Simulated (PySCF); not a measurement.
C4H7ClO.
Atom-mapped SMILES: `[Cl:1][CH2:2][C@H:3]1[CH2:4][CH2:5][O:6]1` (hydrogens: H7, H8 on C2; H9 on C3; H10, H11 on C4; H12, H13 on C5)

The same species was optimised twice, with GFN2-xTB and with PBE0-D3(BJ)/def2-SVP (PySCF), and the same property calculations (PySCF, gas phase) were run on both structures.

```
      coordinate  GFN2-xTB  PBE0-D3(BJ)/def2-SVP  change
      Cl1–C2 (Å)     1.777                 1.785  +0.008
       C2–C3 (Å)     1.520                 1.512  -0.008
       C5–O6 (Å)     1.432                 1.429  -0.003
       C3–O6 (Å)     1.431                 1.428  -0.003
       C4–C5 (Å)     1.531                 1.533  +0.002
       C3–C4 (Å)     1.534                 1.534   0.000
    C2–C3–O6 (°)     111.5                 110.6    -0.9
    C3–C4–C5 (°)      84.8                  84.1    -0.7
    C4–C3–O6 (°)      91.4                  92.0    +0.6
    C4–C5–O6 (°)      91.4                  92.0    +0.6
    C2–C3–C4 (°)     116.0                 116.5    +0.5
    C3–O6–C5 (°)      92.4                  91.9    -0.5
   Cl1–C2–C3 (°)     109.6                 110.0    +0.4
Cl1–C2–C3–C4 (°)        71                    71       0
```

Rotational constants: A = 8188, B = 1556, C = 1404 MHz (GFN2-xTB) against A = 8105, B = 1559, C = 1407 MHz (PBE0-D3(BJ)/def2-SVP). Point groups within 0.08 Å: C1 and C1.

On the GFN2-xTB structure: lowest singlet, TDDFT (eV) 6.43 [B3LYP/def2-SVPD]; isotropic polarisability (au) 64.6 [B3LYP/def2-SVPD]; HOMO (eV) -7.36 [B3LYP/def2-SVPD]; LUMO (eV) 0.09 [B3LYP/def2-SVPD]; dipole (D) 1.49 [B3LYP/def2-SVPD].

**Question.** What do these properties become on the PBE0-D3(BJ)/def2-SVP structure?

**Answer.** 
```
                                    property            level  on GFN2-xTB  on PBE0-D3(BJ)/def2-SVP  change
                  lowest singlet, TDDFT (eV)  B3LYP/def2-SVPD         6.43                     6.43    0.00
               isotropic polarisability (au)  B3LYP/def2-SVPD         64.6                     65.1    +0.5
                                   HOMO (eV)  B3LYP/def2-SVPD        -7.36                    -7.37   -0.01
                                   LUMO (eV)  B3LYP/def2-SVPD         0.09                     0.06   -0.03
                                  dipole (D)  B3LYP/def2-SVPD         1.49                     1.51   +0.02
energy, GFN2-xTB geometry as zero (kcal/mol)  B3LYP/def2-SVPD          0.0                     -0.2    -0.2
```

The heavy atoms differ by 0.018 Å rms after alignment. Among bonds between heavy atoms Cl1–C2 and C2–C3 change most and about equally (-0.008 to +0.008 Å). Changes are differences of the printed values. Neither structure is proved a minimum here.

The values belong to the conformer `[Cl:1][CH2:2][C@H:3]1[CH2:4][CH2:5][O:6]1`: Cl1–C2–C3–C4 71°.

Wall-clock times with 13 atoms in the input: TDDFT B3LYP/def2-SVPD (2 runs), 22 s each; PBE0-D3(BJ)/def2-SVP geometry optimisation, 45 s. They ran on one thread of Arm Neoverse V2 or Intel Xeon Platinum 8488C. Each time covers all that its run computed. The hosts were shared with other jobs.
